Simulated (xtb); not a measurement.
xtb input (GFN1-xTB):

```bash
xtb mol.xyz --gfn 1 --sp --chrg 0 --uhf 1
```
mol.xyz:
```
5

C      0.09243262     0.69871992    -0.00992094
C      1.35201846     1.05337977    -0.01885512
Cl    -0.73221915    -0.76094037     0.01283470
H      2.15719226     0.32186446    -0.01136807
H      1.62382678     2.10152370    -0.03416548
```

End of the output:

```
         :::::::::::::::::::::::::::::::::::::::::::::::::::::
         ::                     SUMMARY                     ::
         :::::::::::::::::::::::::::::::::::::::::::::::::::::
         :: total energy              -9.432498196895 Eh    ::
         :: gradient norm              0.018125046159 Eh/a0 ::
         :: HOMO-LUMO gap              3.247677414742 eV    ::
         ::.................................................::
         :: SCC energy                -9.532240679418 Eh    ::
         :: -> electrostatic           0.000517727514 Eh    ::
         :: repulsion energy           0.100896516712 Eh    ::
         :: dispersion energy         -0.001154034189 Eh    ::
         :: halogen bond corr.         0.000000000000 Eh    ::
         :: add. restraining           0.000000000000 Eh    ::
         :: total charge              -0.000000000000 e     ::
         :::::::::::::::::::::::::::::::::::::::::::::::::::::

           -------------------------------------------------
          |                Property Printout                |
           -------------------------------------------------

    * Orbital Energies and Occupations

         #    Occupation            Energy/Eh            Energy/eV
      -------------------------------------------------------------
         1        2.0000           -0.9187656             -25.0009
         2        2.0000           -0.6435244             -17.5112
         3        2.0000           -0.5872035             -15.9786
         4        2.0000           -0.5480159             -14.9123
         5        2.0000           -0.5274463             -14.3525
         6        2.0000           -0.5047872             -13.7360
         7        2.0000           -0.4808443             -13.0844
         8        2.0000           -0.4278047             -11.6412
         9        1.0000           -0.3576823              -9.7330 (HOMO)
        10                         -0.2383323              -6.4854 (LUMO)
        11                         -0.1674988              -4.5579
        12                         -0.1134598              -3.0874
        13                         -0.0680186              -1.8509
        14                         -0.0479708              -1.3054
        15                         -0.0476715              -1.2972
        16                         -0.0257006              -0.6993
        17                         -0.0067733              -0.1843
Note: The following floating-point exceptions are signalling: IEEE_DENORMAL
normal termination of xtb
        18                          0.2294533               6.2437
        19                          0.3084958               8.3946
        20                          0.4195682              11.4170
        21                          0.6502997              17.6956
      -------------------------------------------------------------
                  HL-Gap            0.1193499 Eh            3.2477 eV
             Fermi-level           -0.3453754 Eh           -9.3981 eV

  Mulliken/CM5 charges         n(s)   n(p)   n(d)
     1C     0.02958  0.02125   1.185  2.786  0.000
     2C    -0.10909 -0.20575   1.037  3.072  0.000
     3Cl   -0.02102 -0.02153   1.939  5.064  0.018
     4H     0.05551  0.10811   0.944  0.000  0.000
     5H     0.04500  0.09792   0.955  0.000  0.000

Wiberg/Mayer (AO) data.
largest (>0.10) Wiberg bond orders for each atom

 ---------------------------------------------------------------------------
     #   Z sym  total        # sym  WBO       # sym  WBO       # sym  WBO
 ---------------------------------------------------------------------------
     1   6 C    3.341 --     2 C    2.004     3 Cl   1.259
     2   6 C    3.984 --     1 C    2.004     5 H    0.957     4 H    0.925
     3  17 Cl   1.399 --     1 C    1.259
     4   1 H    0.998 --     2 C    0.925
     5   1 H    1.016 --     2 C    0.957
 ---------------------------------------------------------------------------

Topologies differ in total number of bonds
Writing topology from bond orders to xtbtopo.mol

 dipole moment from electron density (au)
     X       Y       Z
   0.2974  -0.0169  -0.0007  total (Debye):    0.757

           -------------------------------------------------
          | TOTAL ENERGY               -9.432498196895 Eh   |
          | GRADIENT NORM               0.018125046159 Eh/α |
          | HOMO-LUMO GAP               3.247677414742 eV   |
           -------------------------------------------------

------------------------------------------------------------------------
------------------------------------------------------------------------
 total:
 SCF:
```
